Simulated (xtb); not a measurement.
xtb input (GFN1-xTB):

```bash
xtb mol.xyz --gfn 1 --sp --chrg -1 --uhf 0
```
mol.xyz:
```
3

C     -0.00000000    -0.00000000    -0.48944061
C      0.00000000     0.00000000     0.74906153
H     -0.00000000    -0.00000000    -1.55772552
```

End of the output:

```
         :::::::::::::::::::::::::::::::::::::::::::::::::::::
         ::                     SUMMARY                     ::
         :::::::::::::::::::::::::::::::::::::::::::::::::::::
         :: total energy              -4.805421089204 Eh    ::
         :: gradient norm              0.068837232465 Eh/a0 ::
         :: HOMO-LUMO gap              5.653853287720 eV    ::
         ::.................................................::
         :: SCC energy                -4.909734653078 Eh    ::
         :: -> electrostatic           0.168693608358 Eh    ::
         :: repulsion energy           0.104687645688 Eh    ::
         :: dispersion energy         -0.000374081814 Eh    ::
         :: halogen bond corr.         0.000000000000 Eh    ::
         :: add. restraining           0.000000000000 Eh    ::
         :: total charge              -1.000000000000 e     ::
         :::::::::::::::::::::::::::::::::::::::::::::::::::::

           -------------------------------------------------
          |                Property Printout                |
           -------------------------------------------------

    * Orbital Energies and Occupations

         #    Occupation            Energy/Eh            Energy/eV
      -------------------------------------------------------------
         1        2.0000           -0.3015795              -8.2064
         2        2.0000           -0.2617067              -7.1214
         3        2.0000           -0.1281468              -3.4871
         4        2.0000           -0.1281468              -3.4871
         5        2.0000           -0.0881997              -2.4000 (HOMO)
         6                          0.1195756               3.2538 (LUMO)
         7                          0.1195756               3.2538
         8                          0.1649877               4.4895
         9                          0.5154884              14.0272
        10                          1.4115008              38.4089
      -------------------------------------------------------------
                  HL-Gap            0.2077753 Eh            5.6539 eV
             Fermi-level            0.0156880 Eh            0.4269 eV

  Mulliken/CM5 charges         n(s)   n(p)   n(d)
     1C    -0.15349 -0.20390   1.067  3.086  0.000
     2C    -0.74151 -0.74386   1.605  3.136  0.000
     3H    -0.10500 -0.05224   1.105  0.000  0.000

Wiberg/Mayer (AO) data.
largest (>0.10) Wiberg bond orders for each atom

 ---------------------------------------------------------------------------
     #   Z sym  total        # sym  WBO       # sym  WBO       # sym  WBO
 ---------------------------------------------------------------------------
     1   6 C    3.966 --     2 C    2.996     3 H    0.970
     2   6 C    3.022 --     1 C    2.996
     3   1 H    0.996 --     1 C    0.970
 ---------------------------------------------------------------------------
Note: The following floating-point exceptions are signalling: IEEE_DENORMAL
normal termination of xtb

Topologies differ in total number of bonds
Writing topology from bond orders to xtbtopo.mol

 dipole moment from electron density (au)
     X       Y       Z
  -0.0000   0.0000  -1.3876  total (Debye):    3.527

           -------------------------------------------------
          | TOTAL ENERGY               -4.805421089204 Eh   |
          | GRADIENT NORM               0.068837232465 Eh/α |
          | HOMO-LUMO GAP               5.653853287720 eV   |
           -------------------------------------------------

------------------------------------------------------------------------
------------------------------------------------------------------------
 total:
 SCF:
```
